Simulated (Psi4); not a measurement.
# wB97X/aug-cc-pVDZ run of CH2ClN (SMILES [H]/N=C/Cl)

What is the energy change on altering one bond length of CH2ClN at wB97X/aug-cc-pVDZ? 

The results are computed with Psi4 1.11.

1 further run of the same task is left out (set aside as unsound or not needed).

**1. The system as given**

The species is CH2ClN (5 atoms), meant as a singlet with charge 0. SMILES: `[H]/N=C/Cl`. The shape is that of a PBE0-D4/def2-TZVP optimisation.

Bond lengths: N1–C2 1.247 Å, C2–Cl3 1.729 Å, N1–H4 1.019 Å, C2–H5 1.091 Å. Angles: N1–C2–Cl3 121.0°, N1–C2–H5 128.0°, Cl3–C2–H5 111.0°, C2–N1–H4 110.5°.

**2. Energy and forces at wB97X/aug-cc-pVDZ**

Input file job.inp:

```
memory 1.6 GB

molecule {
  0 1
  N
  C 1 1.24737
  Cl 2 1.729185 1 120.99915
  H 1 1.018888 2 110.46376 3 -179.99394
  H 2 1.090826 1 127.98924 4 0.00376
  symmetry c1
}

set globals {
  basis aug-cc-pVDZ
  reference rks
  puream true
  e_convergence 1e-09
  d_convergence 1e-08
  scf_type pk
  dft_radial_points 99
  dft_spherical_points 590
}

e, wfn = gradient("wb97x", return_wfn=True)
print_variables()
```

Launch:

```console
psi4 -i job.inp -o job.out -n 1
```

job.out:

```text
[...]
  Running in c1 symmetry.
[...]
  Nuclear repulsion =   89.884991498658053
[...]
  Multiplicity = 1
[...]
  Nalpha       = 16
  Nbeta        = 16
[...]
    Number of basis functions: 91
[...]
   @RKS iter   1:  -554.06952846724255   -3.04385e-01   6.43409e-03 ADIIS/DIIS
[...]
   @RKS iter  12:  -554.22908767054162   -1.93268e-12   3.36923e-09 DIIS
[...]
    Orbital Energies [Eh]
    ---------------------
    Doubly Occupied:
       1A   -101.530974     2A    -14.430322     3A    -10.390032
       4A     -9.568195     5A     -7.329658     6A     -7.320203
       7A     -7.319090     8A     -1.091596     9A     -0.982298
      10A     -0.735312    11A     -0.663667    12A     -0.560363
      13A     -0.517610    14A     -0.435116    15A     -0.412553
      16A     -0.409743
[...]
  @RKS Final Energy:  -554.22908767054162
   => Energetics <=
    Nuclear Repulsion Energy =             89.8849914986580529
    One-Electron Energy =                -940.0823617822071583
    Two-Electron Energy =                 326.6397976120109661
    DFT Exchange-Correlation Energy =     -30.6715149990034739
    Empirical Dispersion Energy =           0.0000000000000000
    VV10 Nonlocal Energy =                  0.0000000000000000
    Total Energy =                       -554.2290876705416167
[...]
 Multipole Moments:
 ------------------------------------------------------------------------------------
     Multipole            Electronic (a.u.)      Nuclear  (a.u.)        Total (a.u.)
 ------------------------------------------------------------------------------------
 L = 1.  Multiply by 2.5417464519 to convert [e a0] to [Debye]
 Dipole X            :         -0.0000648            0.0001249            0.0000602
 Dipole Y            :         -2.8177965            3.8171172            0.9993207
 Dipole Z            :          2.1387165           -1.8789408            0.2597757
 Magnitude           :                                                    1.0325334
[...]
  -Total Gradient:
     Atom            X                  Y                   Z
    ------   -----------------  -----------------  -----------------
       1       -0.000003944845     0.002447559521     0.011148010887
       2       -0.000002979551    -0.002492817748    -0.006663890449
       3        0.000002868474     0.005847396209    -0.002875122785
       4        0.000004473864    -0.002051618390     0.000354800117
       5       -0.000000438924    -0.003781424280    -0.001975143499
[...]
```

It took 51 s on 1 thread of Intel Xeon Platinum 8259CL at 2.50GHz (Skylake/Cascade Lake), shared host; peak memory 0.88 GiB.

**3. The distorted shape: a single-point energy at wB97X/aug-cc-pVDZ**

Input file ch2cln.py:

```python
import psi4

psi4.set_memory(1600000000)
psi4.set_num_threads(1)
psi4.core.set_output_file('psi4.out', False)

molecule = psi4.geometry("""
0 1
N
C 1 1.24737
Cl 2 1.729185 1 120.99915
H 1 1.1717 2 110.46377 3 -179.99393
H 2 1.090826 1 127.98924 4 0.00377
symmetry c1
no_reorient
no_com
""")

psi4.set_options({
    'reference': 'rks',
    'puream': True,
    'e_convergence': 1e-09,
    'd_convergence': 1e-08,
    'scf_type': 'pk',
    'dft_radial_points': 99,
    'dft_spherical_points': 590,
})

E = psi4.energy("wb97x/aug-cc-pVDZ")
print('E =', round(E, 9))
```

Launch:

```console
python ch2cln.py
```

psi4.out:

```text
[...]
  Running in c1 symmetry.
[...]
  Nuclear repulsion =   89.201782040926602
[...]
  Multiplicity = 1
[...]
  Nalpha       = 16
  Nbeta        = 16
[...]
    Number of basis functions: 91
[...]
   @RKS iter   1:  -554.06345813213272   -3.64310e-01   6.18030e-03 DIIS/ADIIS
[...]
   @RKS iter  12:  -554.21570561770363   -1.02318e-12   3.50219e-09 DIIS
[...]
    Orbital Energies [Eh]
    ---------------------
    Doubly Occupied:
       1A   -101.531694     2A    -14.443086     3A    -10.388381
       4A     -9.568841     5A     -7.330360     6A     -7.320789
       7A     -7.319753     8A     -1.084460     9A     -0.976937
      10A     -0.725093    11A     -0.645346    12A     -0.554745
      13A     -0.516841    14A     -0.435273    15A     -0.411746
      16A     -0.406520
[...]
  @RKS Final Energy:  -554.21570561770363
   => Energetics <=
    Nuclear Repulsion Energy =             89.2017820409266022
    One-Electron Energy =                -938.7915802361086435
    Two-Electron Energy =                 326.0013130889557829
    DFT Exchange-Correlation Energy =     -30.6272205114772404
    Empirical Dispersion Energy =           0.0000000000000000
    VV10 Nonlocal Energy =                  0.0000000000000000
    Total Energy =                       -554.2157056177035201
[...]
 Multipole Moments:
 ------------------------------------------------------------------------------------
     Multipole            Electronic (a.u.)      Nuclear  (a.u.)        Total (a.u.)
 ------------------------------------------------------------------------------------
 L = 1.  Multiply by 2.5417464519 to convert [e a0] to [Debye]
 Dipole X            :         -0.0000745            0.0001391            0.0000646
 Dipole Y            :         -2.9408697            3.9491420            1.0082723
 Dipole Z            :          2.1834335           -1.9282079            0.2552256
 Magnitude           :                                                    1.0400736
[...]
```

Standard output:

```text
E = -554.215705618
```

It took 27 s on 1 thread of Intel Xeon Platinum 8259CL at 2.50GHz (Skylake/Cascade Lake), shared host; peak memory 0.86 GiB.

**4. Summary of results**

Level: wB97X/aug-cc-pVDZ.

| quantity | value |
| --- | --- |
| first shape: total energy | -554.22909 Eh |
| first shape: dipole moment | 2.62 D |
| first shape: HOMO energy | -11.15 eV |
| first shape: LUMO energy | 1.06 eV |
| first shape: HOMO–LUMO gap | 12.21 eV |
| first shape: largest force on an atom | 0.587 eV/Å |
| distorted shape: total energy | -554.21571 Eh |
| distorted shape: dipole moment | 2.64 D |
| distorted shape: HOMO energy | -11.06 eV |
| distorted shape: LUMO energy | 0.97 eV |
| distorted shape: HOMO–LUMO gap | 12.03 eV |
| energy change with the N1–H4 bond stretched from 1.019 to 1.172 Å | 0.364 eV |

**Reading.** With the N1–H4 bond stretched from 1.019 to 1.172 Å the energy rises by 0.36 eV (8.4 kcal/mol). The first shape isn't relaxed at this level, so the change isn't measured from a minimum. The largest force (first shape) is 0.59 eV/Å: the shape isn't a stationary point for this species at this level.
